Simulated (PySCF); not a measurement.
Gas-phase reaction: 4 (CH₃)₂SiF₂ + 2 Si = 4 CH₃SiH + CH₂CF₂ + 2 CH₃SiF₃

Energies from PySCF, thermal terms from the rigid-rotor harmonic-oscillator model, ideal gas at 1 bar. † marks an energy on the PBE0/def2-TZVP geometry and frequencies. MP2 freezes the core. Open shells (unrestricted): Si (multiplicity 3, electronic degeneracy 9); the rest are closed-shell singlets. Spin-orbit splitting is ignored; it lowers the true energy and changes the entropy of Si. B3LYP is the form with VWN-RPA correlation. CH₃SiH: computed as isolated molecules; such fragments, hydroxides, amides, oligomers or adducts are transient or little studied in the gas. MP2 isn't extrapolated to the basis-set limit; its ΔH°(298 K) is 756.5 kJ in def2-SVP and 790.8 kJ in def2-TZVPP. The harmonic model lacks anharmonicity and excited electronic states, which grow with temperature; levels with a mode under 35 cm⁻¹ are left out. Internal rotation in (CH₃)₂SiF₂, CH₃SiH, CH₃SiF₃ is treated as a harmonic vibration of one conformer, which makes the entropy rough.

ΔH° and ΔS° at 298 K: B3LYP/def2-TZVP† 670 kJ, 250 J/K; BLYP/def2-TZVP† 617 kJ, 250 J/K; M06-2X/def2-TZVP† 692 kJ, 250 J/K; MP2/def2-TZVPP† 791 kJ, 250 J/K.

Problem. With the heat capacities included, give log10 K (1 bar) at 1000, 1400, 1600, 2000, 2500 K from B3LYP/def2-TZVP†, BLYP/def2-TZVP†, M06-2X/def2-TZVP†, MP2/def2-TZVPP†.

Solution. 
```csv
T (K),B3LYP/def2-TZVP†,BLYP/def2-TZVP†,M06-2X/def2-TZVP†,MP2/def2-TZVPP†
1000,-22.4,-19.7,-23.6,-28.7
1400,-12.7,-10.7,-13.5,-17.2
1600,-9.7,-8.0,-10.4,-13.7
2000,-5.6,-4.2,-6.2,-8.7
2500,-2.4,-1.3,-2.8,-4.9
```
